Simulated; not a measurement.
# C₂H₂F₂+ (doublet): energies up the ladder, part 2 of 2

The task, for C₂H₂F₂+ (doublet): energies up the ladder. Charge +1. Spin multiplicity 2.

Gaussian bases. The steps go on from the part before.

## (7) Single point, B3LYP-D4/def2-TZVPP

Contents of input.yaml:

```yaml
crystal:
  periodic: [false, false, false]
  atoms:
    - { symbol: C, position_ang: [1.46792374, -0.19456475, -0.11117754] }
    - { symbol: C, position_ang: [0.07572945, -0.00744294, -0.00576026] }
    - { symbol: F, position_ang: [-0.72724827, -0.96834589, 0.06506383] }
    - { symbol: F, position_ang: [-0.44809447, 1.13179057, 0.02388047] }
    - { symbol: H, position_ang: [2.11185126, 0.67575219, -0.1689126] }
    - { symbol: H, position_ang: [1.86193829, -1.20438917, -0.13204388] }
magnetization:
  spin_polarized: true
  initial_magnetization: 1
total_charge: 1
basis:
  gaussian: { orbitals: def2-TZVPP }
hamiltonian:
  xc: { name: B3LYP }
  dispersion: d4
```

On the command line:

```console
$ dft run input.yaml --threads 4 --pin off --max-ram 10240MiB --backend cpu --events-out ev --progress --plain --runs-dir out
```

The log of the run:

```text
Warning: RAYON_NUM_THREADS=4 ignored (pool sized by the plan → 4); use --threads N
Engine: dft, x86_64-unknown-linux-gnu
Functional definition: B3LYP
  parameter a0 = 0.2
  parameter ax = 0.72
  parameter ac = 0.81
  exchange = (1 - a0 - ax)*slater_x + ax*b88_x + a0*exact_x
  correlation = (1 - ac)*vwn_rpa_c + ac*lyp_c
790 factors; their error is unknown
mean field evaluation 1: about -7526.4752 eV, gradient 4.7e1 eV
mean field evaluation 2: about -7522.9720 eV, gradient 6.1e1 eV
mean field evaluation 4: about -7532.6565 eV, gradient 1.1e0 eV
mean field evaluation 8: about -7532.6668 eV, gradient 2.5e-2 eV
mean field evaluation 16: about -7532.6790 eV, gradient 4.9e-5 eV
mean field -7532.67898509 eV, -276.8208468687 hartree, gradient 5.1e-6 eV, S^2 0.752161; 0 other end points of the search recorded, 0 dependent functions left out
reference -7532.67917067 eV, -276.8208536888 hartree; 16, 15 occupied and 136, 137 virtual orbitals, 790 factors
Total energy: -7532.76905740 eV, -276.8241569652 hartree
```

Run time: 1.3 s. Hardware: 4 threads of Intel Xeon Platinum 8488C (Sapphire Rapids), shared host; peak memory 0.31 GiB.

## (8) Single point, wB97M-V/def2-TZVPP

Edit input.yaml of step 7 so:

```diff
@@ -16,3 +16,2 @@
 hamiltonian:
-  xc: { name: B3LYP }
-  dispersion: d4
+  xc: { name: wB97M-V }
```

On the command line:

```console
$ dft run input.yaml --threads 4 --pin off --max-ram 10240MiB --backend cpu --events-out ev --progress --plain --runs-dir out
```

The log of the run, shortened:

```text
Warning: RAYON_NUM_THREADS=4 ignored (pool sized by the plan → 4); use --threads N
[...]
Functional definition: wB97M-V
[...]
  gx(w, u) = 1 - cx + cx01*u + cx10*w
  gss(w, u) = css00 + css04*u^4 + css10*w + css20*w^2 + css43*w^4*u^3
  gos(w, u) = cos00 + cos10*w + (cos20 + cos21*u)*w^2 + (cos60 + cos61*u)*w^6
[...]
      + integral(e_c_pw_mod_opposite_spin*gos(b97_w_opposite, b97_u_opposite)) + vv10(b, c)
790 factors; their error is unknown
174 factors; integrals over basis functions are off by at most 1.0e-5 eV
[...]
mean field -7530.49958376 eV, -276.7407553474 hartree, gradient 4.2e-5 eV, S^2 0.752145; 0 other end points of the search recorded, 0 dependent functions left out
reference -7530.49961331 eV, -276.7407564330 hartree; 16, 15 occupied and 136, 137 virtual orbitals, 790 factors
Total energy: -7530.49961331 eV, -276.7407564330 hartree
```

Run time: 2.5 s. Hardware: 4 threads of Intel Xeon Platinum 8488C (Sapphire Rapids), shared host; peak memory 0.46 GiB.

## (9) Single point, B2PLYP/def2-TZVPP

Edit input.yaml of step 8 so:

```diff
@@ -16,2 +16,2 @@
 hamiltonian:
-  xc: { name: wB97M-V }
+  xc: { name: B2PLYP }
```

On the command line:

```console
$ dft run input.yaml --threads 4 --pin off --max-ram 10240MiB --backend cpu --events-out ev --progress --plain --runs-dir out
```

The log of the run, shortened:

```text
Warning: RAYON_NUM_THREADS=4 ignored (pool sized by the plan → 4); use --threads N
[...]
Functional definition: B2PLYP
[...]
971 factors; integrals over basis functions are off by at most 8.3e-4 eV
[...]
mean field -7521.18489727 eV, -276.3984469325 hartree, gradient 7.4e-6 eV, S^2 0.753555; 0 other end points of the search recorded, 0 dependent functions left out
4 core orbitals not correlated: weight in the atoms' cores, before any rotation towards them, 1.000 or more for the frozen orbitals, at most 0.000 for the correlated occupied ones
reference -7521.18501544 eV, -276.3984512752 hartree; 12, 11 occupied and 136, 137 virtual orbitals, 971 factors
second order -24.82374681 eV of doubles, -0.00000000 eV of singles
Total energy: -7527.88742708 eV, -276.6447603598 hartree
```

It took 1.8 s on 4 threads of Intel Xeon Platinum 8488C (Sapphire Rapids), shared host; peak memory 0.33 GiB.

## (10) Single point, LDA/def2-TZVPP

Edit input.yaml of step 9 so:

```diff
@@ -16,2 +16,2 @@
 hamiltonian:
-  xc: { name: B2PLYP }
+  xc: lda
```

On the command line:

```console
$ dft run input.yaml --threads 4 --pin off --max-ram 10240MiB --backend cpu --events-out ev --progress --plain --runs-dir out
```

The log of the run:

```text
Warning: RAYON_NUM_THREADS=4 ignored (pool sized by the plan → 4); use --threads N
[... 1 set-up line as earlier in the session ...]
Functional definition: SPW92
  exchange = slater_x
  correlation = pw_c
790 factors; their error is unknown
mean field evaluation 1: about -7471.0799 eV, gradient 5.0e1 eV
mean field evaluation 2: about -7464.5647 eV, gradient 7.1e1 eV
mean field evaluation 4: about -7478.5673 eV, gradient 2.4e0 eV
mean field evaluation 8: about -7478.5808 eV, gradient 2.9e-1 eV
mean field evaluation 16: about -7478.5810 eV, gradient 1.3e-5 eV
mean field -7478.58102492 eV, -274.8327835015 hartree, gradient 1.4e-5 eV, S^2 0.751207; 0 other end points of the search recorded, 0 dependent functions left out
reference -7478.58104978 eV, -274.8327844150 hartree; 16, 15 occupied and 136, 137 virtual orbitals, 790 factors
Total energy: -7478.58104978 eV, -274.8327844150 hartree
```

Wall time 0.54 s (4 threads of Intel Xeon Platinum 8488C (Sapphire Rapids), shared host); peak memory 0.17 GiB.

## (11) Single point, PBE0-D4/def2-SVP

Edit input.yaml of step 10 so:

```diff
@@ -14,4 +14,5 @@
 basis:
-  gaussian: { orbitals: def2-TZVPP }
+  gaussian: { orbitals: def2-SVP }
 hamiltonian:
-  xc: lda
+  xc: pbe0
+  dispersion: d4
```

On the command line:

```console
$ dft run input.yaml --threads 4 --pin off --max-ram 10240MiB --backend cpu --events-out ev --progress --plain --runs-dir out
```

The log of the run:

```text
Warning: RAYON_NUM_THREADS=4 ignored (pool sized by the plan → 4); use --threads N
[... 2 set-up lines as earlier in the session ...]
  parameter a = 0.25
[... 2 set-up lines as earlier in the session ...]
  exchange = (1 - a)*pbe_x(kappa = kappa, mu = beta*pi^2/3) + a*exact_x
[... 1 set-up line as earlier in the session ...]
655 factors; integrals over basis functions are off by at most 1.7e-3 eV
mean field evaluation 1: about -7511.4577 eV, gradient 3.8e1 eV
mean field evaluation 2: about -7509.3770 eV, gradient 4.8e1 eV
mean field evaluation 4: about -7515.8232 eV, gradient 6.7e-1 eV
mean field evaluation 8: about -7516.0274 eV, gradient 1.5e-1 eV
mean field evaluation 16: about -7516.0275 eV, gradient 7.3e-5 eV
mean field -7516.02753822 eV, -276.2089174831 hartree, gradient 6.4e-5 eV, S^2 0.752339; 0 other end points of the search recorded, 0 dependent functions left out
reference -7516.02755128 eV, -276.2089179632 hartree; 16, 15 occupied and 50, 51 virtual orbitals, 655 factors
Total energy: -7516.07317650 eV, -276.2105946591 hartree
```

Wall time 0.55 s (4 threads of Intel Xeon Platinum 8488C (Sapphire Rapids), shared host); peak memory 0.15 GiB.

## (12) Single point, PBE-D4/def2-SVP

Edit input.yaml of step 11 so:

```diff
@@ -16,3 +16,3 @@
 hamiltonian:
-  xc: pbe0
+  xc: pbe
   dispersion: d4
```

On the command line:

```console
$ dft run input.yaml --threads 4 --pin off --max-ram 10240MiB --backend cpu --events-out ev --progress --plain --runs-dir out
```

The log of the run, shortened:

```text
Warning: RAYON_NUM_THREADS=4 ignored (pool sized by the plan → 4); use --threads N
[... 6 set-up lines as earlier in the session ...]
728 factors; their error is unknown
mean field evaluation 1: about -7509.9673 eV, gradient 4.3e1 eV
mean field evaluation 2: about -7503.6455 eV, gradient 6.4e1 eV
mean field evaluation 4: about -7516.0256 eV, gradient 1.7e0 eV
mean field evaluation 8: about -7516.0452 eV, gradient 2.1e-2 eV
mean field evaluation 16: about -7516.0018 eV, gradient 9.6e-6 eV
mean field -7516.00181386 eV, -276.2079721303 hartree, gradient 5.5e-6 eV, S^2 0.751798; 0 other end points of the search recorded, 0 dependent functions left out
reference -7516.00183131 eV, -276.2079727717 hartree; 16, 15 occupied and 50, 51 virtual orbitals, 728 factors
Total energy: -7516.05764843 eV, -276.2100240128 hartree
```

Run time: 0.43 s. Hardware: 4 threads of Intel Xeon Platinum 8488C (Sapphire Rapids), shared host; peak memory 0.12 GiB.

## (13) Single point, CCSD(T)/def2-TZVPP

Edit input.yaml of step 12 so:

```diff
@@ -14,5 +14,6 @@
 basis:
-  gaussian: { orbitals: def2-SVP }
-hamiltonian:
-  xc: pbe
-  dispersion: d4
+  gaussian: { orbitals: def2-TZVPP }
+correlation:
+  method: ccsd_t
+scf:
+  omitted_lower_state_checks: [cluster_reference]
```

On the command line:

```console
$ dft run input.yaml --threads 4 --pin off --max-ram 10240MiB --backend cpu --events-out ev --progress --plain --runs-dir out
```

The log of the run, shortened:

```text
Warning: RAYON_NUM_THREADS=4 ignored (pool sized by the plan → 4); use --threads N
[...]
Functional definition: HF
[...]
971 factors; integrals over basis functions are off by at most 8.3e-4 eV
[...]
mean field -7497.85222004 eV, -275.5409868597 hartree, gradient 2.6e-6 eV, S^2 0.756655; 0 other end points of the search recorded, 0 dependent functions left out
4 core orbitals not correlated: weight in the atoms' cores, before any rotation towards them, 1.000 or more for the frozen orbitals, at most 0.000 for the correlated occupied ones
reference -7497.85222004 eV, -275.5409868597 hartree; 12, 11 occupied and 136, 137 virtual orbitals, 971 factors
second order -20.68812136 eV of doubles, -0.00000000 eV of singles
cycle   1  -20.61730154 eV  change    7.1e-2 eV  update   1.0e-1
[...]
cycle  10  -21.19705670 eV  change    1.9e-5 eV  update   1.1e-5
perturbative correction -0.72656756 eV, -0.0267008652 hartree
Total energy: -7519.77584429 eV, -276.3466651907 hartree
Checks for a lower state left out: cluster_reference
```

Wall time 11 s (4 threads of Intel Xeon Platinum 8488C (Sapphire Rapids), shared host); peak memory 1.4 GiB.

## (14) Single point, MP2/def2-QZVPP

Edit input.yaml of step 13 so:

```diff
@@ -14,5 +14,5 @@
 basis:
-  gaussian: { orbitals: def2-TZVPP }
+  gaussian: { orbitals: def2-QZVPP.json }
 correlation:
-  method: ccsd_t
+  method: mp2
 scf:
```

On the command line:

```console
$ dft run input.yaml --threads 4 --pin off --max-ram 10240MiB --backend cpu --events-out ev --progress --plain --runs-dir out
```

The log of the run, shortened:

```text
Warning: RAYON_NUM_THREADS=4 ignored (pool sized by the plan → 4); use --threads N
[...]
[... 1 set-up line as earlier in the session ...]
[...]
1792 factors; integrals over basis functions are off by at most 8.3e-4 eV
[...]
mean field -7498.18593071 eV, -275.5532505005 hartree, gradient 1.2e-6 eV, S^2 0.756745; 0 other end points of the search recorded, 0 dependent functions left out
4 core orbitals not correlated: weight in the atoms' cores, before any rotation towards them, 1.000 or more for the frozen orbitals, at most 0.000 for the correlated occupied ones
reference -7498.18593071 eV, -275.5532505005 hartree; 12, 11 occupied and 272, 273 virtual orbitals, 1792 factors
second order -22.46139067 eV of doubles, -0.00000000 eV of singles
Total energy: -7520.64732138 eV, -276.3786913828 hartree
Checks for a lower state left out: cluster_reference
```

It took 5.7 s on 4 threads of Intel Xeon Platinum 8488C (Sapphire Rapids), shared host; peak memory 0.96 GiB.

## (15) Extrapolation to the basis-set limit

CCSD(T)/CBS estimate, frozen core: MP2 correlation extrapolated, CCSD(T) less MP2 from the smaller set, from def2-TZVPP and def2-QZVPP: mean field -7498.2319 eV, total -7523.2423 eV. The exponents are 7.88 (mean field) and 2.97 (correlation).

## (16) Geometries side by side

```tsv
level	C1–C2 (Å)	C2–F3 (Å)	C2–F4 (Å)	rotational constants (MHz)	highest frequency (cm⁻¹)	CPU time
PBE0-D4/def2-TZVPP	1.4087	1.2542	1.2542	11365, 10502, 5458.2	3292	33 s
```

Constants are for the commonest isotopes at the equilibrium geometry; times are CPU times of the relaxations.

## (17) Total energies

```tsv
level	energy (eV)	CPU time
PBE-D4/def2-TZVPP	-7524.9889	2.7 s
r2SCAN-D4/def2-TZVPP	-7529.3574	4.7 s
B3LYP-D4/def2-TZVPP	-7532.7691	4.1 s
wB97M-V/def2-TZVPP	-7530.4996	8.6 s
B2PLYP/def2-TZVPP	-7527.8874	5.9 s
LDA/def2-TZVPP	-7478.5810	1.5 s
PBE0-D4/def2-SVP	-7516.0732	1.7 s
PBE-D4/def2-SVP	-7516.0576	1.2 s
CCSD(T)/def2-TZVPP	-7519.7758	39 s
MP2/def2-QZVPP	-7520.6473	19 s
CCSD(T)/CBS	-7523.2423	-
```

## (18) What came out

What follows sums up all 2 parts.

| quantity | value |
| --- | --- |
| C1–C2 at PBE0-D4/def2-TZVPP | 1.409 Å |
| C2–F3 at PBE0-D4/def2-TZVPP | 1.254 Å |
| C2–F4 at PBE0-D4/def2-TZVPP | 1.254 Å |
| frequencies at PBE0-D4/def2-TZVPP | 372 to 3292 cm⁻¹ |
| energy at CCSD(T)/CBS | -7523.242 eV |

In words: No mode is imaginary, so the geometry is a minimum. These totals serve in differences with atoms or fragments at the same level; alone they don't rank the methods.
